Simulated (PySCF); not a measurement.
Gas-phase reaction: 2 Si₂H₅ + C₄H₈ (1-butene) ⇌ CH₃SiH₃ + 3 H₂CSiH₂

Method: PySCF energies plus ideal-gas RRHO corrections (1 bar). † marks an energy on the PBE0/def2-TZVP geometry and frequencies; other levels use their own. 6-31G* has spherical d functions here. Open shells (unrestricted): Si₂H₅ (multiplicity 2); the rest are closed-shell singlets. B3LYP is the form with VWN-RPA correlation. Si₂H₅, H₂CSiH₂: computed as isolated molecules; such fragments, hydroxides, amides, oligomers or adducts are transient or little studied in the gas.

```
level              ΔH°(298 K), kJ
-----------------  --------------
B3LYP/def2-TZVP†              [?]
HF/6-31G*                     252
M06-2X/def2-TZVP†             117
PBE/def2-SVP                  [?]
PBE0/def2-QZVP†               [?]
r2SCAN/def2-TZVP†             132
```

**Question.** Some entries are withheld; supply them.

**Answer.** 
- B3LYP/def2-TZVP†, ΔH°(298 K), kJ: 93
- PBE/def2-SVP, ΔH°(298 K), kJ: 145
- PBE0/def2-QZVP†, ΔH°(298 K), kJ: 143
